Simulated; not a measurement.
in.yaml

```yaml
crystal:
  periodic: [false, false, false]
  atoms:
    - {symbol: B, position_ang: [0.000000, 0.000000, 0.000000]}
    - {symbol: Ga, position_ang: [0.000000, 0.000000, 2.033200]}
basis:
  gaussian: {orbitals: cc-pVDZ}
magnetization: {spin_polarized: false, initial_magnetization: 2}
correlation: {method: fic_nevpt4_sd, electrons: outside_noble_gas, active_space: {window: {electrons: 6, orbitals: 8}, shells: [{species: B, l: s, shell: 2}, {species: B, l: p, shell: 2}, {species: Ga, l: s, shell: 4}, {species: Ga, l: p, shell: 4}]}}
```

```sh
$ dft run in.yaml --threads 1 --pin off --events-out ev --progress --plain --max-ram 2393MiB
```

Output:

```
772 factors; integrals over basis functions are off by at most 2.4e-7 eV
mean field evaluation 1: about -53000.2259 eV, gradient 4.0e0 eV
mean field evaluation 2: about -53000.2603 eV, gradient 4.1e0 eV
mean field evaluation 4: about -53000.5982 eV, gradient 1.2e0 eV
mean field evaluation 8: about -53000.6679 eV, gradient 2.0e-1 eV
mean field evaluation 16: about -53000.6969 eV, gradient 3.3e-1 eV
mean field evaluation 32: about -53001.0366 eV, gradient 1.8e-6 eV
mean field evaluation 64: about -53000.6244 eV, gradient 1.2e0 eV
mean field evaluation 96: about -52998.0490 eV, gradient 5.3e-1 eV
mean field evaluation 128: about -53000.9603 eV, gradient 9.3e-1 eV
mean field evaluation 160: about -53000.6688 eV, gradient 2.9e-5 eV
mean field -53001.03658455 eV, -1947.7521690891 hartree, gradient 1.3e-6 eV, S^2 2.000000; 14 other end points of the search recorded, 0 dependent functions left out
reference -53001.03658455 eV, -1947.7521690891 hartree; 19, 17 occupied and 22, 24 virtual orbitals, 772 factors
state -53002.98157052 eV, -1947.8236460055 hartree
state -53002.98157052 eV, -1947.8236460055 hartree; corrected -53004.58746384 eV, -1947.8826614963 hartree
Total energy: -53004.58746384 eV, -1947.8826614963 hartree
Checks for a lower state left out: starts, orbital_swaps
```

Natural occupations: 1.9596 1.8092 0.9728 0.9728 0.1570 0.0541 0.0541 0.0205.

For the same geometry and basis full CI lies 24.1 meV lower.

Ran on 1 thread of Arm Neoverse V2, shared host: 4.4 s wall, 0.2 GiB peak host memory.
